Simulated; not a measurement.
A run for the program: R-CCSD(T)/aug-cc-pV(Q+d)Z on PH3 (SMILES P). Files ending in .json are basis or fitting sets from the Basis Set Exchange.

Input:
```yaml
crystal:
  periodic: [false, false, false]
  atoms:
    - {symbol: P, position_ang: [0.05438151, 0.42994141, 2.53200979]}
    - {symbol: H, position_ang: [-1.12564065, 0.88774604, 3.14510954]}
    - {symbol: H, position_ang: [0.44533567, -0.54726873, 3.46481806]}
    - {symbol: H, position_ang: [0.93043269, 1.46935376, 2.89266546]}
basis:
  gaussian:
    orbitals: aug-cc-pV_Q+d_Z.json
magnetization: {spin_polarized: false}
correlation: {method: ccsd_t, electrons: outside_noble_gas}
scf: {lower_state_search: off}
```

Problem. What total energy does the run end on?

Solution. -342.7083 hartree (reference determinant -342.4929, T1 diagnostic 0.013).

Problem. How many basis functions does it have, and what does it roughly cost on one machine?

Solution. 227 functions; about 30 core-seconds (a rough figure).
